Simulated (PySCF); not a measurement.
One of the candidates below gave these computed data.

All candidates are C4H6Cl2.

- NMR, other nuclei: isotropic shieldings of nuclei other than C and H, by class: 638 (2 Cl) ppm [GIAO PBE0/pcSseg-1]
- UV, strongest line: among the 8 lowest singlet transitions: S2 at 6.81 eV (182 nm, f = 0.422) [TDDFT CAM-B3LYP/def2-SVPD]
- Dipole: 2.89 D [CAM-B3LYP/def2-SVPD]
- 1H NMR: chemical shifts (computed TMS as zero) by class: 6.04 (1 H), 6.00 (1 H), 5.87 (1 H), 1.91 (3 H) ppm [GIAO PBE0/pcSseg-1]
- Polarisability: 80.1 au [CAM-B3LYP/def2-SVPD]
- 13C NMR: chemical shifts (computed TMS as zero) by class: 140.3 (1 C), 136.2 (1 C), 86.3 (1 C), 21.2 (1 C) ppm [GIAO PBE0/pcSseg-1]
- UV, first state: lowest singlet excitation: 6.69 eV (185 nm, f = 0.001) [TDDFT CAM-B3LYP/def2-SVPD]
- Rotational structure: rotational constants A, B, C: 3.103, 1.300, 0.964 GHz [GFN2-xTB]
- Triplet: lowest triplet excitation (Tamm–Dancoff): 4.30 eV [TDA CAM-B3LYP/def2-SVPD]

The electronic properties come from PySCF, for the isolated species, density fitting. Levels stand in brackets. One conformer (not necessarily the lowest) at the GFN2-xTB geometry, without solvent, vibrations or thermal averaging. Each NMR value is the plain mean over a class of atoms that symmetry, rotation or inversion makes alike.

Question: Which candidate is it?
A. `C/C=C(/Cl)CCl`
B. `ClC[C@@H]1C[C@@H]1Cl`
C. `C/C=C/C(Cl)Cl`

Answer: C. It is `C/C=C/C(Cl)Cl`. Numbering: `[CH3:1]/[CH:2]=[CH:3]/[CH:4]([Cl:5])[Cl:6]`. Its formula, C4H6Cl2, gives 1 degree of unsaturation: 0 rings and 1 π bond in the structure found. 4 carbons fall into 4 classes; from least to most shielded: alkene CH carbon [C3] (140.3 ppm), alkene CH carbon [C2] (136.2 ppm), CHCl2 carbon [C4] (86.3 ppm), allylic carbon [C1] (21.2 ppm). Hydrogen classes from least to most shielded: 1 H on a CHCl2 carbon, C4 (6.04 ppm), 1 H on an alkene CH carbon, C3 (6.00 ppm), 1 H on an alkene CH carbon, C2 (5.87 ppm), 3 H on an allylic carbon, C1 (1.91 ppm). The other shieldings belong to: 638 ppm, alkyl chlorine [Cl5/Cl6]. The optimised geometry has point group Cs and is an asymmetric top. NMR values of atoms bound to several Cl lack the spin–orbit term that these neighbours bring.

The others, at the same levels:
- `C/C=C(/Cl)CCl` fails: its computed 13C shifts are 141.3 (1 C), 140.1 (1 C), 51.5 (1 C), 18.4 (1 C) ppm, 1H shifts are 6.19 (1 H), 4.29 (2 H), 2.02 (3 H) ppm and rotational constant A is 2.579 GHz (against 3.103 GHz).
- `ClC[C@@H]1C[C@@H]1Cl` fails: its computed 13C shifts are 52.6 (1 C), 41.2 (1 C), 24.2 (1 C), 18.5 (1 C) ppm, 1H shifts are 4.11 (1 H), 3.41 (1 H), 3.20 (1 H), 1.30 (1 H), 1.13 (1 H), 0.63 (1 H) ppm and rotational constant A is 5.384 GHz (against 3.103 GHz).

Each candidate is one conformer, not necessarily the lowest. The conformers computed, where there is a choice (atom-mapped SMILES and torsion angles):
- `[CH3:1]/[CH:2]=[CH:3]/[CH:4]([Cl:5])[Cl:6]`: C2–C3–C4–Cl5 -120°
- `[CH3:1]/[CH:2]=[C:3](/[Cl:4])[CH2:5][Cl:6]`: C2–C3–C5–Cl6 74°
- `[Cl:1][CH2:2][C@@H:3]1[CH2:4][C@@H:5]1[Cl:6]`: Cl1–C2–C3–C4 -82°

Wall time of the runs with 12 atoms in the input: PBE0/pcSseg-1 NMR shielding (3 runs), 13 to 20 s each; TDDFT CAM-B3LYP/def2-SVPD, 27 s. They ran on one thread of Intel Xeon Platinum 8559C (where recorded). Each time covers all that its run computed. Some hosts were shared with other jobs.
